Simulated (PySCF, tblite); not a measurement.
# C4H10O: protonation, NMR shifts

Aim: compute the protonation, NMR shifts of C4H10O (`CCCOC`).

Computed with tblite 0.8.0 and PySCF 2.14.0 and routines of our own; the level stands in each step. Atoms count from 0.

## Step 1: The system as given

15 atoms, charge 0, multiplicity 1; geometry from: start built from the parent or by distance geometry.

## Step 2: Optimising the geometry with GFN2-xTB

What the job is given:

```
{"job": {"kind": "relax", "xc": "GFN2-xTB", "basis": "xTB"}, "charge": 0, "multiplicity": 1}
C      2.153700    -0.305000     0.317400
C      0.793500     0.122200    -0.300200
C     -0.205700     0.431600     0.806500
O     -1.435500     0.956400     0.216900
C     -2.285900    -0.082200    -0.257800
H      2.015500    -1.191600     0.940100
H      2.856000    -0.522400    -0.481700
H      2.567800     0.513000     0.942700
H      0.950600     0.978600    -0.928800
H      0.426200    -0.693800    -0.917100
H      0.164400     1.225600     1.444600
H     -0.437800    -0.436000     1.439900
H     -2.549700    -0.791400     0.534900
H     -1.809400    -0.596800    -1.121200
H     -3.212400     0.407700    -0.622300
```

The run is started by

```
OMP_NUM_THREADS=1 python redox_run.py task.json out
```

The driver reads the jobs from task.json and runs them one after another.

The log of the run:

```text
step      E/eV     max force
  0    -482.03938    1.556
  1    -482.12180    0.453
  2    -482.13555    0.233
  3    -482.14137    0.204
  4    -482.14594    0.146
  5    -482.14817    0.141
  6    -482.14962    0.078
  7    -482.15027    0.072
  8    -482.15070    0.060
  9    -482.15101    0.041
 10    -482.15130    0.043
 11    -482.15158    0.047
 12    -482.15186    0.056
 13    -482.15216    0.049
 14    -482.15245    0.050
 15    -482.15270    0.054
 16    -482.15290    0.042
 17    -482.15303    0.027
 18    -482.15310    0.022
 19    -482.15315    0.019
 20    -482.15319    0.018
 21    -482.15323    0.019
 22    -482.15328    0.026
 23    -482.15334    0.030
 24    -482.15343    0.034
 25    -482.15356    0.040
 26    -482.15373    0.040
 27    -482.15395    0.041
 28    -482.15418    0.038
 29    -482.15437    0.032
 30    -482.15449    0.025
 31    -482.15460    0.022
 32    -482.15469    0.025
 33    -482.15478    0.022
 34    -482.15485    0.021
 35    -482.15492    0.021
 36    -482.15499    0.018
 37    -482.15508    0.026
 38    -482.15518    0.027
 39    -482.15530    0.024
 40    -482.15541    0.024
 41    -482.15550    0.025
 42    -482.15558    0.024
 43    -482.15564    0.021
 44    -482.15572    0.020
 45    -482.15578    0.018
 46    -482.15584    0.018
 47    -482.15589    0.014
 48    -482.15593    0.016
 49    -482.15598    0.015
 50    -482.15601    0.023
 51    -482.15605    0.017
 52    -482.15609    0.015
 53    -482.15615    0.018
 54    -482.15621    0.021
 55    -482.15629    0.023
 56    -482.15637    0.025
 57    -482.15651    0.028
 58    -482.15668    0.030
 59    -482.15683    0.028
 60    -482.15692    0.022
 61    -482.15697    0.017
 62    -482.15700    0.017
 63    -482.15703    0.013
 64    -482.15706    0.009
```

Relaxation path: (not every step is listed)

| step | energy from step 0 (eV) | largest force (eV/Å) |
| --- | --- | --- |
| 0 | 0.0000 | 1.5562 |
| 1 | -0.0824 | 0.4528 |
| 2 | -0.0962 | 0.2328 |
| 3 | -0.1020 | 0.2041 |
| 4 | -0.1066 | 0.1462 |
| 5 | -0.1088 | 0.1414 |
| 6 | -0.1102 | 0.0776 |
| 7 | -0.1109 | 0.0716 |
| 8 | -0.1113 | 0.0597 |
| 13 | -0.1128 | 0.0486 |
| 18 | -0.1137 | 0.0217 |
| 23 | -0.1140 | 0.0297 |
| 28 | -0.1148 | 0.0377 |
| 33 | -0.1154 | 0.0216 |
| 38 | -0.1158 | 0.0266 |
| 43 | -0.1163 | 0.0210 |
| 48 | -0.1166 | 0.0163 |
| 53 | -0.1168 | 0.0181 |
| 58 | -0.1173 | 0.0304 |
| 59 | -0.1175 | 0.0278 |
| 60 | -0.1175 | 0.0224 |
| 61 | -0.1176 | 0.0171 |
| 62 | -0.1176 | 0.0168 |
| 63 | -0.1177 | 0.0126 |
| 64 | -0.1177 | 0.0088 |

Distances of close pairs at the start and the end, largest changes first:

| bond | before (Å) | after (Å) | change (Å) |
| --- | --- | --- | --- |
| C2–O3 | 1.461 | 1.410 | -0.052 |
| C0–C1 | 1.554 | 1.523 | -0.031 |
| C0–H7 | 1.110 | 1.088 | -0.022 |
| C4–H14 | 1.110 | 1.089 | -0.021 |
| O3–C4 | 1.424 | 1.405 | -0.019 |
| C1–H8 | 1.074 | 1.092 | +0.018 |
| C4–H13 | 1.112 | 1.096 | -0.016 |
| C2–H10 | 1.084 | 1.094 | +0.010 |

The next job starts from the end point, and lists it.

## Step 3: Harmonic vibrations with GFN2-xTB

What the job is given:

```
{"job": {"kind": "ir", "xc": "GFN2-xTB", "basis": "xTB"}, "charge": 0, "multiplicity": 1}
C      2.137866    -0.292676     0.330556
C      0.789927     0.061992    -0.282791
C     -0.224769     0.442650     0.799422
O     -1.451019     0.926524     0.300420
C     -2.270614    -0.049682    -0.290248
H      2.039605    -1.139798     1.006160
H      2.851543    -0.554285    -0.446800
H      2.534466     0.549104     0.893645
H      0.901768     0.905822    -0.966202
H      0.417017    -0.789335    -0.855865
H      0.175647     1.264629     1.399591
H     -0.401131    -0.420929     1.460572
H     -2.414309    -0.905689     0.381547
H     -1.863973    -0.411126    -1.241537
H     -3.230851     0.428777    -0.474743
```

The log of the run:

```text
mode    cm-1     km/mol
  1      73.5      0.75
  2     112.8      2.12
  3     201.0      1.16
  4     225.6      0.06
  5     290.5      5.50
  6     364.4      3.75
  7     499.3      8.02
  8     788.6      7.23
  9     903.0      0.16
 10     910.6     11.90
 11     979.1     36.38
 12    1088.0      9.02
 13    1101.1     26.97
 14    1114.1      2.73
 15    1129.6     47.66
 16    1135.0     19.24
 17    1202.0      5.53
 18    1249.2      5.16
 19    1287.8      4.24
 20    1303.5      5.27
 21    1362.4     13.39
 22    1407.3      0.91
 23    1415.3      0.94
 24    1464.9      0.25
 25    1473.3      4.27
 26    1491.1      2.64
 27    1495.4      1.54
 28    1502.5      3.21
 29    1505.2      2.59
 30    2848.1     69.00
 31    2896.1     60.26
 32    2922.7     40.85
 33    2958.6     16.61
 34    2980.1     56.35
 35    2992.8     29.70
 36    3023.5     22.10
 37    3031.8     55.32
 38    3036.4     48.44
 39    3041.8     28.01
ZPE 351.750  H(298)-E 372.254  G(298)-E 273.046 kJ/mol  S 332.74 J/(mol K)
```

Which atoms move in the most intense modes:

| cm⁻¹ | km/mol | atoms |
| --- | --- | --- |
| 979 | 36.4 | C2 24 %, C4 21 %, O3 14 % |
| 1130 | 47.7 | O3 30 %, C2 14 %, C4 12 %, H14 12 % |
| 2848 | 69.0 | H11 93 % |
| 2896 | 60.3 | H12 74 %, H13 18 % |
| 2923 | 40.9 | H13 75 %, H12 20 % |
| 2980 | 56.4 | H9 62 %, H8 20 % |
| 3032 | 55.3 | H5 77 %, H7 11 % |
| 3036 | 48.4 | H7 64 %, H6 21 % |

## Step 4: Relaxing the molecule at PBE0-D3(BJ)/def2-SVP

The job, as its differences from that of step 3:

```diff
@@ -1,2 +1,2 @@
-{"job": {"kind": "ir", "xc": "GFN2-xTB", "basis": "xTB"}, "charge": 0, "multiplicity": 1}
+{"job": {"xc": "PBE0", "basis": "def2-SVP", "d3": "d3bj", "grid": 1, "kind": "geom"}, "charge": 0, "multiplicity": 1}
 C      2.137866    -0.292676     0.330556
```

The log of the run:

```text
step   0  E = -233.21084224  max force = 0.015437
step   1  E = -233.21218618  max force = 0.003389
step   2  E = -233.21221502  max force = 0.000249
step   3  E = -233.21221339  max force = 0.000515
step   4  E = -233.21221684  max force = 0.000345
optimisation converged
```

It took 19 s on 1 thread of Arm Neoverse V2, shared host.

Along the way:

| step | energy from step 0 (eV) | largest force component (eV/Å) |
| --- | --- | --- |
| 0 | 0.0000 | 0.7938 |
| 1 | -0.0366 | 0.1743 |
| 2 | -0.0374 | 0.0128 |
| 3 | -0.0373 | 0.0265 |
| 4 | -0.0374 | 0.0177 |

Close pairs (by a distance rule), those that changed most:

| bond | before (Å) | after (Å) | change (Å) |
| --- | --- | --- | --- |
| C0–H7 | 1.088 | 1.102 | +0.014 |
| C0–H5 | 1.088 | 1.102 | +0.014 |
| C0–H6 | 1.087 | 1.100 | +0.013 |
| O3–C4 | 1.405 | 1.393 | -0.012 |
| C4–H12 | 1.098 | 1.109 | +0.011 |
| C1–H8 | 1.092 | 1.103 | +0.011 |
| C1–H9 | 1.092 | 1.103 | +0.011 |
| C4–H13 | 1.096 | 1.107 | +0.011 |

The end geometry stands in the next job.

| at the end point | value |
| --- | --- |
| point group (found at 0.08 Å tolerance) | C1 |
| rotational constants (GHz, main isotopes) | 14.078, 2.402, 2.263 |
| dipole moment (D) | 1.28 |

## Step 5: Harmonic vibrations (C₄H₁₀O): PBE0-D3(BJ)/def2-SVP

What the job is given:

```
{"job": {"xc": "PBE0", "basis": "def2-SVP", "d3": "d3bj", "grid": 2, "kind": "hessian"}, "charge": 0, "multiplicity": 1}
C      2.147888    -0.245732     0.244004
C      0.780663     0.125338    -0.307041
C     -0.220175     0.438292     0.796840
O     -1.465118     0.881697     0.337088
C     -2.282111    -0.113665    -0.194138
H      2.091148    -1.130401     0.898742
H      2.859320    -0.477315    -0.562099
H      2.577553     0.575770     0.839553
H      0.853951     1.008579    -0.963298
H      0.400457    -0.696975    -0.936012
H      0.177986     1.248737     1.429591
H     -0.343220    -0.450226     1.452976
H     -2.440058    -0.944008     0.523605
H     -1.884523    -0.548573    -1.131120
H     -3.258275     0.339059    -0.418683
```

The log of the run:

```text
coarse grid: 11632 points
cycle   1  E = -233.1129234269  dE =  3.008e-01  |g| = 5.281e-01  |ddm| = 3.580e+00
cycle   2  E = -233.0714610803  dE =  4.146e-02  |g| = 7.141e-01  |ddm| = 1.420e+00
cycle   3  E = -233.1717317249  dE = -1.003e-01  |g| = 6.719e-02  |ddm| = 8.933e-01
cycle   4  E = -233.1724559278  dE = -7.242e-04  |g| = 2.987e-02  |ddm| = 7.618e-02
cycle   5  E = -233.1726735630  dE = -2.176e-04  |g| = 3.818e-03  |ddm| = 3.072e-02
cycle   6  E = -233.1726766908  dE = -3.128e-06  |g| = 9.020e-04  |ddm| = 3.986e-03
final grid: 109760 points
cycle   7  E = -233.2122225884  dE = -2.261e-05  |g| = 1.020e-02  |ddm| = 2.594e-02
cycle   8  E = -233.2122046100  dE =  1.798e-05  |g| = 1.406e-02  |ddm| = 1.982e-02
cycle   9  E = -233.2122451202  dE = -4.051e-05  |g| = 1.095e-03  |ddm| = 1.214e-02
cycle  10  E = -233.2122453954  dE = -2.752e-07  |g| = 1.085e-04  |ddm| = 1.385e-03
cycle  11  E = -233.2122453977  dE = -2.303e-09  |g| = 3.245e-05  |ddm| = 1.303e-04
cycle  12  E = -233.2122453979  dE = -2.315e-10  |g| = 1.221e-05  |ddm| = 4.192e-05
cycle  13  E = -233.2122453980  dE = -3.774e-11  |g| = 1.191e-06  |ddm| = 1.170e-05
converged SCF energy = -233.2122453980

mode    cm-1
  1      76.1
  2     114.1
  3     188.0
  4     237.9
  5     285.5
  6     375.2
  7     503.2
  8     760.6
  9     888.5
 10     899.3
 11    1009.2
 12    1074.5
 13    1129.7
 14    1152.8
 15    1178.6
 16    1216.4
 17    1253.6
 18    1282.9
 19    1319.9
 20    1335.9
 21    1397.5
 22    1419.1
 23    1454.6
 24    1464.8
 25    1467.6
 26    1470.6
 27    1474.0
 28    1482.3
 29    1494.2
 30    2979.1
 31    2991.4
 32    3051.8
 33    3057.3
 34    3065.2
 35    3094.8
 36    3116.3
 37    3141.6
 38    3153.7
 39    3154.7
ZPE 360.152  H(298)-E 380.587  G(298)-E 281.463 kJ/mol  S 332.46 J/(mol K)
```

Run time: 4 min. Hardware: 1 thread of Arm Neoverse V2, shared host; peak memory 1.7 GiB.

Zero-point energy 360.15 kJ/mol (xTB gave 351.75).

## Step 6: Single point (C₄H₁₀O): wB97X-D3(BJ)/def2-TZVP

Geometry: PBE0-D3(BJ)/def2-SVP.

The job, as its differences from that of step 5:

```diff
@@ -1,2 +1,2 @@
-{"job": {"xc": "PBE0", "basis": "def2-SVP", "d3": "d3bj", "grid": 2, "kind": "hessian"}, "charge": 0, "multiplicity": 1}
+{"job": {"kind": "sp", "xc": "wB97X", "basis": "def2-TZVP", "d3": "d3bj", "grid": 2}, "charge": 0, "multiplicity": 1}
 C      2.147888    -0.245732     0.244004
```

The log of the run:

```text
coarse grid: 11632 points
cycle   1  E = -233.8040777685  dE =  5.359e-01  |g| = 5.480e-01  |ddm| = 2.496e+00
cycle   2  E = -233.8075552543  dE = -3.477e-03  |g| = 5.777e-01  |ddm| = 7.157e-01
cycle   3  E = -233.8613103861  dE = -5.376e-02  |g| = 4.259e-02  |ddm| = 3.839e-01
cycle   4  E = -233.8616671302  dE = -3.567e-04  |g| = 1.605e-02  |ddm| = 4.073e-02
cycle   5  E = -233.8617269020  dE = -5.977e-05  |g| = 4.196e-03  |ddm| = 1.661e-02
cycle   6  E = -233.8617313724  dE = -4.470e-06  |g| = 4.676e-04  |ddm| = 3.763e-03
final grid: 109760 points
cycle   7  E = -233.8510999548  dE = -5.214e-05  |g| = 5.562e-03  |ddm| = 3.360e-02
cycle   8  E = -233.8511000593  dE = -1.045e-07  |g| = 5.677e-03  |ddm| = 6.253e-03
cycle   9  E = -233.8511052065  dE = -5.147e-06  |g| = 4.287e-04  |ddm| = 3.040e-03
cycle  10  E = -233.8511052394  dE = -3.287e-08  |g| = 1.874e-04  |ddm| = 5.382e-04
cycle  11  E = -233.8511052478  dE = -8.423e-09  |g| = 2.093e-05  |ddm| = 2.127e-04
converged SCF energy = -233.8511052478
```

Run time: 8.5 s. Hardware: 1 thread of Arm Neoverse V2, shared host; peak memory 0.72 GiB.

## Step 7: Relaxing the molecule with GFN2-xTB

This step treats C₄H₁₁O+, `CCC[OH+]C`.

What the job is given:

```
{"job": {"kind": "relax", "xc": "GFN2-xTB", "basis": "xTB"}, "charge": 1, "multiplicity": 1}
C      2.164100    -0.251800     0.238700
C      0.769900     0.134000    -0.330100
C     -0.202700     0.430700     0.800000
O     -1.467600     0.896300     0.316500
C     -2.285300    -0.117500    -0.182800
H      2.080100    -1.132100     0.890000
H      2.859700    -0.471500    -0.573100
H      2.589000     0.584800     0.844600
H      0.863000     1.001700    -0.964500
H      0.391100    -0.699700    -0.930700
H      0.171100     1.244800     1.422700
H     -0.351700    -0.456900     1.452800
H     -2.451200    -0.941700     0.540200
H     -1.877100    -0.550500    -1.140000
H     -3.265700     0.356000    -0.418200
H     -1.860100     0.841400     1.267700
```

The log of the run:

```text
step      E/eV     max force
  0    -482.78988    3.467
  1    -483.07946    1.522
  2    -483.15424    1.417
  3    -483.26996    0.728
  4    -483.31914    0.678
  5    -483.37983    0.495
  6    -483.40411    0.354
  7    -483.41659    0.291
  8    -483.42304    0.183
  9    -483.42708    0.160
 10    -483.42977    0.142
 11    -483.43183    0.108
 12    -483.43337    0.090
 13    -483.43454    0.087
 14    -483.43547    0.084
 15    -483.43640    0.078
 16    -483.43750    0.079
 17    -483.43879    0.085
 18    -483.44012    0.083
 19    -483.44127    0.077
 20    -483.44212    0.064
 21    -483.44281    0.057
 22    -483.44345    0.076
 23    -483.44397    0.074
 24    -483.44432    0.045
 25    -483.44458    0.044
 26    -483.44482    0.041
 27    -483.44502    0.050
 28    -483.44515    0.032
 29    -483.44523    0.027
 30    -483.44530    0.023
 31    -483.44537    0.033
 32    -483.44543    0.027
 33    -483.44547    0.015
 34    -483.44549    0.014
 35    -483.44552    0.016
 36    -483.44554    0.018
 37    -483.44557    0.018
 38    -483.44561    0.022
 39    -483.44567    0.024
 40    -483.44578    0.030
 41    -483.44594    0.041
 42    -483.44611    0.034
 43    -483.44624    0.028
 44    -483.44633    0.026
 45    -483.44640    0.025
 46    -483.44647    0.030
 47    -483.44654    0.023
 48    -483.44660    0.020
 49    -483.44664    0.016
 50    -483.44668    0.015
 51    -483.44672    0.020
 52    -483.44675    0.018
 53    -483.44679    0.015
 54    -483.44684    0.017
 55    -483.44690    0.026
 56    -483.44697    0.033
 57    -483.44703    0.026
 58    -483.44707    0.013
 59    -483.44709    0.012
 60    -483.44712    0.015
 61    -483.44714    0.021
 62    -483.44717    0.016
 63    -483.44719    0.012
 64    -483.44721    0.012
 65    -483.44723    0.016
 66    -483.44725    0.020
 67    -483.44727    0.014
 68    -483.44730    0.012
 69    -483.44733    0.014
 70    -483.44738    0.024
 71    -483.44744    0.031
 72    -483.44750    0.024
 73    -483.44756    0.018
 74    -483.44761    0.015
 75    -483.44766    0.022
 76    -483.44769    0.018
 77    -483.44771    0.007
```

Step by step: (not every step is listed)

| step | energy from step 0 (eV) | largest force (eV/Å) |
| --- | --- | --- |
| 0 | 0.0000 | 3.4670 |
| 1 | -0.2896 | 1.5218 |
| 2 | -0.3644 | 1.4172 |
| 3 | -0.4801 | 0.7281 |
| 4 | -0.5293 | 0.6783 |
| 5 | -0.5900 | 0.4951 |
| 6 | -0.6142 | 0.3536 |
| 7 | -0.6267 | 0.2905 |
| 8 | -0.6332 | 0.1826 |
| 14 | -0.6456 | 0.0837 |
| 20 | -0.6522 | 0.0644 |
| 26 | -0.6549 | 0.0411 |
| 32 | -0.6556 | 0.0272 |
| 38 | -0.6557 | 0.0221 |
| 44 | -0.6565 | 0.0264 |
| 50 | -0.6568 | 0.0151 |
| 56 | -0.6571 | 0.0332 |
| 62 | -0.6573 | 0.0163 |
| 68 | -0.6574 | 0.0122 |
| 72 | -0.6576 | 0.0238 |
| 73 | -0.6577 | 0.0181 |
| 74 | -0.6577 | 0.0149 |
| 75 | -0.6578 | 0.0223 |
| 76 | -0.6578 | 0.0182 |
| 77 | -0.6578 | 0.0071 |

Close pairs (by a distance rule), those that changed most:

| bond | before (Å) | after (Å) | change (Å) |
| --- | --- | --- | --- |
| O3–C4 | 1.395 | 1.449 | +0.054 |
| O3–H15 | 1.030 | 0.978 | -0.052 |
| C2–O3 | 1.432 | 1.479 | +0.047 |
| C4–H13 | 1.127 | 1.088 | -0.039 |
| C0–H7 | 1.117 | 1.086 | -0.031 |
| C0–C1 | 1.554 | 1.526 | -0.028 |
| C4–H14 | 1.114 | 1.089 | -0.025 |
| C2–H11 | 1.112 | 1.093 | -0.018 |

The next job starts from the end point, and lists it.

[end of part 1 of 3]
